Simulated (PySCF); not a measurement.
Gas-phase reaction: 3 vinylsilane + ethylsilane ⇌ 4 CH₃SiH₂ + C₄H₆ (cyclic)

Energies from PySCF, thermal terms from the rigid-rotor harmonic-oscillator model, ideal gas at 1 bar. † marks an energy on the PBE0/def2-TZVP geometry and frequencies. CCSD(T) freezes the core. Open shells (unrestricted): CH₃SiH₂ (multiplicity 2); the rest are closed-shell singlets. B3LYP is the form with VWN-RPA correlation. CH₃SiH₂: computed as isolated molecules; such fragments, hydroxides, amides, oligomers or adducts are transient or little studied in the gas. CCSD(T) isn't extrapolated to the basis-set limit; its ΔH°(298 K) is 463.3 kJ in def2-SVP and 479.9 kJ in def2-TZVPP. The harmonic model lacks anharmonicity and excited electronic states, which grow with temperature; levels with a mode under 35 cm⁻¹ are left out. Internal rotation in vinylsilane, ethylsilane, CH₃SiH₂ is treated as a harmonic vibration of one conformer, which makes the entropy rough.

| level | ΔE electronic, kJ | ΔH°(298 K), kJ | ΔS°(298 K), J/K | ΔG°(1000 K), kJ |
|---|---|---|---|---|
| B3LYP/def2-TZVP† | 458 | 464 | 176 | 293 |
| CCSD(T)/def2-SVP† | 456 | 463 | 176 | 292 |
| PBE0/def2-QZVP† | 397 | 404 | 176 | 233 |
| r2SCAN/def2-TZVP† | 404 | 411 | 176 | 239 |
| LDA/def2-TZVP† | 440 | 447 | 176 | 275 |
| ωB97M-V/def2-TZVP† | 489 | 496 | 176 | 324 |
| ωB97X-V/def2-TZVP† | 475 | 482 | 176 | 311 |
ΔH° is lowest at PBE0/def2-QZVP† and highest at ωB97M-V/def2-TZVP†. No reference value is set beside these.
